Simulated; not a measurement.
# Relaxing RuRh₄

Computed with DFT PBE, scalar-relativistic, plane waves, PAW. Cutoff 420 eV, Γ-centred k mesh, Gaussian smearing, no spin polarisation in the final step.

The start puts RuRh₄ on the sites of a reported SiF4 cell (I-43m, No. 217), with Ru in place of Si, Rh in place of F, at a guessed volume.

```
Ru Rh
1.0
    -2.74127    2.74127    2.74127
     2.74127   -2.74127    2.74127
     2.74127    2.74127   -2.74127
Ru Rh
1 4
Direct
  0.00000 0.00000 0.00000
  0.34400 0.34400 0.34400
  0.65600 0.00000 0.00000
  0.00000 0.00000 0.65600
  0.00000 0.65600 0.00000
```

Steps on the 4×4×4 mesh (5 atoms). 8 of 8 steps are shown, and the free energy counts from the last. Trial steps that were taken back and renewals of the plane-wave basis can be among the rows.

```csv
step,ΔF (meV/atom),V (Å³/atom),P (GPa),largest force component (eV/Å)
1,9115.4,16.48,245.50,32.960
2,2480.0,17.65,82.23,10.982
3,1105.0,19.12,32.72,5.518
4,249.7,18.52,8.47,1.915
5,14.0,17.81,1.94,0.231
6,2.4,18.08,-1.78,0.003
7,0.9,17.89,-0.07,0.000
8,0.0,17.89,-0.37,0.000
```

A final relaxation ran on a 10×10×10 mesh. The relaxed crystal, Im-3m (No. 229):

```cif
data_structure
_symmetry_space_group_name_H-M 'Im-3m'
_symmetry_Int_Tables_number 229
_cell_length_a 5.6334
_cell_length_b 5.6334
_cell_length_c 5.6334
_cell_angle_alpha 90.000
_cell_angle_beta 90.000
_cell_angle_gamma 90.000
_cell_volume 178.77
loop_
_atom_site_label
_atom_site_type_symbol
_atom_site_symmetry_multiplicity
_atom_site_Wyckoff_symbol
_atom_site_fract_x
_atom_site_fract_y
_atom_site_fract_z
_atom_site_occupancy
Ru1 Ru 2 a 0.00000 0.00000 0.00000 1
Rh1 Rh 8 c 0.25000 0.25000 0.25000 1
```

```
Volume per atom          : 17.88 Å³
Density                  : 9.52 g/cm³
Energy over the elements : 1.04 eV/atom
Gap on the 10×10×10 mesh : 0 eV (a metal)
```

Energies over the elements count from the elements' standard structures at the same level, with no empirical corrections.

The final run used a 10×10×10 mesh on its 5-atom cell and 0.10 eV smearing. The k mesh leaves about 4 meV/atom of noise in metals.

A structure relaxed within its symmetry needn't be a true minimum.

Cost: 3 runs of about 1.6 core-minutes in all, on Arm Neoverse V1 (shared hosts).